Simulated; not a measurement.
in.yaml

```yaml
crystal:
  periodic: [false, false, false]
  atoms:
    - {symbol: Co, position_ang: [0.000000, -0.070044, 0.018767]}
    - {symbol: O, position_ang: [0.000000, 0.160190, -1.676458]}
    - {symbol: O, position_ang: [0.000000, 0.193723, 1.595363]}
    - {symbol: H, position_ang: [0.000000, -1.522403, 0.189965]}
basis:
  gaussian: {orbitals: def2-SVP}
total_charge: 1
magnetization: {spin_polarized: true, initial_magnetization: 1}
correlation: {method: ccsdt_q, electrons: outside_noble_gas}
```

```sh
$ dft run in.yaml --threads 2 --pin off --events-out ev --progress --plain --max-ram 24576MiB --backend cuda --devices 0, --max-vram 18GiB
```

(1) Roughly how long does this take on 2 threads of AMD EPYC 7R13 with a shared H100 80 GB, shared host, and how much host memory?

```
1177 factors; integrals over basis functions are off by at most 2.5e-7 eV
mean field evaluation 1: about -41632.9639 eV, gradient 5.7e1 eV
mean field evaluation 2: about -41633.1745 eV, gradient 5.7e1 eV
mean field evaluation 4: about -41643.6340 eV, gradient 1.1e1 eV
mean field evaluation 8: about -41644.6641 eV, gradient 5.6e0 eV
mean field evaluation 16: about -41655.2212 eV, gradient 6.0e0 eV
mean field evaluation 32: about -41656.3713 eV, gradient 1.9e0 eV
mean field evaluation 64: about -41656.4406 eV, gradient 3.2e-9 eV
mean field evaluation 96: about -41641.9012 eV, gradient 3.3e1 eV
mean field evaluation 128: about -41656.2472 eV, gradient 4.6e-2 eV
mean field evaluation 160: about -41656.4493 eV, gradient 4.5e-6 eV
...
cycle  76  -16.41732991 eV  change   -2.0e-6 eV  update   8.4e-7
cycle  77  -16.41733103 eV  change   -1.1e-6 eV  update   7.4e-7
cycle  78  -16.41733308 eV  change   -2.1e-6 eV  update   6.5e-7
cycle  79  -16.41733415 eV  change   -1.1e-6 eV  update   5.6e-7
cycle  80  -16.41733527 eV  change   -1.1e-6 eV  update   4.7e-7
cycle  81  -16.41733612 eV  change   -8.5e-7 eV  update   4.1e-7
cycle  82  -16.41733689 eV  change   -7.7e-7 eV  update   3.4e-7
cycle  83  -16.41733747 eV  change   -5.8e-7 eV  update   2.9e-7
cycle  84  -16.41733767 eV  change   -2.0e-7 eV  update   2.4e-7
cycle  85  -16.41733788 eV  change   -2.1e-7 eV  update   2.1e-7
perturbative correction -0.96631312 eV, -0.0355113521 hartree
Total energy: -41673.96829395 eV, -1531.4900871724 hartree
```

## Answers

(1) 55 s wall and 1 GiB.
